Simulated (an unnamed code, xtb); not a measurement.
## C5H9P: which of two isomers lies lower

Structure X: `CC1=CCCP1`, a singlet. Structure Y: `CC(C)(C)C#P`, a singlet. Both are isolated molecules in the gas phase, relaxed with PBE-D3(BJ)/def2-SVP; the shapes shown needn't be the lowest conformers.

X (Å):

```xyz
15

C    -1.3199    1.4494   -2.9291
C    -0.6717    1.1276   -1.6173
C    -1.1854    1.3534   -0.3862
C    -0.3876    0.8676    0.7968
C     1.0612    0.6552    0.3178
P     1.0210    0.3455   -1.5415
H    -1.4703    0.5314   -3.5381
H    -0.6842    2.1246   -3.5405
H    -2.3088    1.9305   -2.7894
H    -2.1759    1.8216   -0.2431
H    -0.8264   -0.0918    1.1629
H    -0.4384    1.5691    1.6577
H     1.5968   -0.1538    0.8523
H     1.6520    1.5852    0.4545
H     0.5508   -1.0270   -1.4980
```

Y (Å):

```yaml
atoms:
  - { symbol: C, position_ang: [-1.7406, 0.9010, -1.4712] }
  - { symbol: C, position_ang: [-0.2735, 1.0099, -0.9881] }
  - { symbol: C, position_ang: [0.2617, -0.3935, -0.6122] }
  - { symbol: C, position_ang: [-0.1927, 1.9495, 0.2399] }
  - { symbol: C, position_ang: [0.5513, 1.5649, -2.0743] }
  - { symbol: P, position_ang: [1.4289, 2.1546, -3.2285] }
  - { symbol: H, position_ang: [-1.8182, 0.2362, -2.3537] }
  - { symbol: H, position_ang: [-2.1397, 1.8956, -1.7514] }
  - { symbol: H, position_ang: [-2.3736, 0.4842, -0.6607] }
  - { symbol: H, position_ang: [0.2179, -1.0794, -1.4808] }
  - { symbol: H, position_ang: [-0.3520, -0.8234, 0.2062] }
  - { symbol: H, position_ang: [1.3134, -0.3369, -0.2691] }
  - { symbol: H, position_ang: [0.8516, 2.0455, 0.5965] }
  - { symbol: H, position_ang: [-0.5667, 2.9615, -0.0109] }
  - { symbol: H, position_ang: [-0.8102, 1.5418, 1.0668] }
```

Estimate which is lower in electronic energy at CCSD(T)/def2-SVP + ΔMP2/def2-TZVPP, and by roughly how much.

The CCSD(T)/def2-SVP + ΔMP2/def2-TZVPP calculation puts structure X lower, by 8.2 kcal/mol.

The same difference at several levels:

```json
{"level": "GFN2-xTB", "geometry": "GFN2-xTB", "E(Y) − E(X) (kcal/mol)": "+18.1", "departure from the last row (kcal/mol)": "+9.9", "job, with rough time for the two": "optimisation"}
{"level": "HF/STO-3G", "geometry": "GFN2-xTB", "E(Y) − E(X) (kcal/mol)": "+40.3", "departure from the last row (kcal/mol)": "+32.0", "job, with rough time for the two": "single point, 0.34 s"}
{"level": "r2SCAN-D4/def2-SVP", "geometry": "GFN2-xTB", "E(Y) − E(X) (kcal/mol)": "+13.6", "departure from the last row (kcal/mol)": "+5.4", "job, with rough time for the two": "single point, 3.7 s"}
{"level": "PBE-D3(BJ)/def2-SVP", "geometry": "PBE-D3(BJ)/def2-SVP", "E(Y) − E(X) (kcal/mol)": "+16.1", "departure from the last row (kcal/mol)": "+7.8", "job, with rough time for the two": "optimisation, 13 s"}
{"level": "HF/def2-SVP", "geometry": "PBE-D3(BJ)/def2-SVP", "E(Y) − E(X) (kcal/mol)": "+15.3", "departure from the last row (kcal/mol)": "+7.0", "job, with rough time for the two": "part of the CCSD(T) run"}
{"level": "MP2/def2-SVP", "geometry": "PBE-D3(BJ)/def2-SVP", "E(Y) − E(X) (kcal/mol)": "+1.1", "departure from the last row (kcal/mol)": "−7.2", "job, with rough time for the two": "part of the CCSD(T) run"}
{"level": "CCSD(T)/def2-SVP", "geometry": "PBE-D3(BJ)/def2-SVP", "E(Y) − E(X) (kcal/mol)": "+4.9", "departure from the last row (kcal/mol)": "−3.3", "job, with rough time for the two": "single point"}
{"level": "CCSD(T)/def2-SVP + ΔMP2/def2-TZVPP", "geometry": "PBE-D3(BJ)/def2-SVP", "E(Y) − E(X) (kcal/mol)": "+8.2", "departure from the last row (kcal/mol)": "", "job, with rough time for the two": "single point, 52 s"}
```

As drawn, Y has 1 C–C, 1 C≡P, 1 C–H in place of 1 C=C, 2 C–P, 1 P–H. Structure X has a 5-membered ring, Y no ring.

None of the levels shown reverses the order. The largest departure from CCSD(T)/def2-SVP + ΔMP2/def2-TZVPP is that of HF/STO-3G, 32.0 kcal/mol. The last row adds to CCSD(T) the change of the MP2 difference between the two basis sets, here +3.3 kcal/mol, a large step that makes the value less sure.

With thermal terms from frequencies at re-optimised GFN2-xTB minima (ideal gas, soft modes damped towards free rotors, one conformer each, 298.15 K, 1 atm): on the last row, ΔE + ΔZPE = +9.9, ΔH = +10.6, ΔG = +9.8 kcal/mol.

The correlated steps freeze 10 core orbitals. Codes used: unnamed code, xtb 6.7.1; the last row on 4 threads of Arm Neoverse V1 on a shared host.

Wall time of the runs with 15 atoms in the input: unnamed code (10 runs), 0.16 to 17 s each. They ran on 4 threads of Arm Neoverse V1. Each time covers all that its run computed. The machines were shared, and the unnamed code was a development build.
